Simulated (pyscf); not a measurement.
Thermochemistry of product channels of H₃C–B(CH₃)–CH₃ on the singlet surface, in kcal/mol, from CCSD(T)/def2-TZVPP + ΔMP2(QZVPP) energies (ideal gas, 1 atm, RRHO with modes under 100 cm⁻¹ raised to 100, one conformer, R ln 2 for chiral ones without a mode under 150 cm⁻¹). PySCF, gas phase, ωB97X-D3(BJ)/def2-SVP geometries. Correlated levels are frozen-core, on RHF or UHF. ΔMP2 is the change of the MP2 total energy from the triple- to the quadruple-zeta basis.

| products | ΔE | ΔH(298 K) | ΔG(298 K) | ΔG(1200 K) |
|---|---|---|---|---|
| H₃C–CH₃ + B–CH₃ [singlet] | +86.3 | +84.8 | +76.1 | +52.3 |
| H₃C–BH–CH₂–CH₃ | +13.8 | +13.9 | +14.7 | +17.7 |

The reactant's geometry keeps one small imaginary mode (29 cm⁻¹), so it isn't a strict minimum. Its symmetry number was taken as 1, where the threefold molecule has 3. This overstates its entropy and makes both ΔG columns too high, more so at 1200 K, so much of the rise of ΔG with temperature in the second row is due to this choice. These are energies of the channels, which say nothing of barriers. The CCSD(T) − MP2 part came from the unnamed code, without density fitting, on the same reference.
